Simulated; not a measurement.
Breaking the C1–C2 bond in C2H6 (SMILES CC) (multiplicity 1 held, fragments rigid). Energies count from the point at 1.526 Å.
Geometry at that point (charge 0, multiplicity 1):
```xyz
8

C     -0.75866     0.08124    -0.01306
C      0.75866    -0.08124     0.01306
H     -1.21870    -0.60098    -0.73078
H     -1.04441     1.09686    -0.29418
H     -1.19697    -0.12538     0.96539
H      1.04441    -1.09686     0.29418
H      1.21870     0.60098     0.73078
H      1.19697     0.12538    -0.96539
```

R- and RO- levels are restricted; in cc, def2 and unpolarised 6-31G sets they are followed outwards from rest. Unrestricted levels (U-) break spin symmetry where that is lower. Active spaces are followed from a long bond inwards. Curves can end on different states.

Frozen-core correlation.

The values were computed with an electronic-structure code (Gaussian orbitals). Values without a source in brackets are computed.

Energies in kcal/mol.

```
R (Å)  R-HF/cc-pVDZ  U-HF/cc-pVDZ  R-MP2/cc-pVDZ  U-SCS-MP2/cc-pVDZ  R-CCSDT/cc-pVDZ  FIC-MRCISD+Q on CASSCF(2,2)/cc-pVDZ
-----  ------------  ------------  -------------  -----------------  ---------------  -----------------------------------
1.221          58.5          58.5           59.2               60.2             60.5                                 60.6
1.374          10.8          10.8           11.3               11.7             11.9                                 12.0
1.526           0.0           0.0            0.0                0.0              0.0                                  0.0
1.679           6.7           6.7            ___                5.7              5.4                                  5.4
1.831          21.2          21.2            ___               19.0             18.2                                 18.2
2.060          47.5          47.5           44.3               43.0             41.1                                 41.0
2.289          73.7          67.9           68.1               80.0             62.3                                 62.1
2.671         111.6          79.7          100.1              103.5             88.2                                 87.5
3.052         141.7          82.8          121.5              109.8            102.2                                100.9
3.510         169.1          83.8          134.4              111.9            108.8                                107.1
4.121         195.1          84.0          134.1              112.6            111.0                                109.3
4.884         214.8          84.1            ___              112.7            111.3                                109.7
```

**Question.** Some entries are withheld; supply them.

**Answer.** 
- 4.884, R-MP2/cc-pVDZ: 115.5
- 1.679, R-MP2/cc-pVDZ: 6.0
- 1.831, R-MP2/cc-pVDZ: 19.7

Doubts at one or more of the structures used: a restricted determinant that unrestricted orbitals would lower (R-HF/cc-pVDZ, R-MP2/cc-pVDZ, R-CCSDT/cc-pVDZ); a spin-contaminated determinant (U-HF/cc-pVDZ, U-SCS-MP2/cc-pVDZ); other coupled-cluster roots lie near (R-CCSDT/cc-pVDZ).

The program is a first-principles code.
